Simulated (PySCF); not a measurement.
Difluorocyanomethyl, C2F2N (doublet state).
Atom-mapped SMILES: `[N:1]#[C:2][C:3]([F:4])[F:5]`

The calculation used PBE0-D3(BJ)/def2-SVP geometry optimisation, gas phase (PySCF).

Problem. Give the optimised bond lengths and angles.

Solution. 
```
        bond  length (bohr)   order
       N1≡C2          2.216  triple
       C2–C3          2.605  single
C3–F4, C3–F5          2.461  single
```

Bonds in one row agree within 0.02 bohr and their mean is given. Orders are formal, as drawn. A selection of angles:
```
   angle  degrees
N1–C2–C3    180.0
C2–C3–F4    122.9
F4–C3–F5    114.2
```

C3 (carbon bonded to C and 2 F) is planar (angles 122.9°, 122.9° and 114.2°, sum 360.0°, 0.00 Å off the plane of its three neighbours). The 5 heavy atoms lie in one plane (0.001 Å rms).

Point group: C2v (tolerance 0.08 Å). PBE0-D3(BJ)/def2-SVP frequencies: not computed here. ⟨S²⟩ = 0.769 (exact for a doublet: 0.75).

On an x86-64 server with one thread (shared host), this took 7.2 s. That covers the optimisation of the geometry.
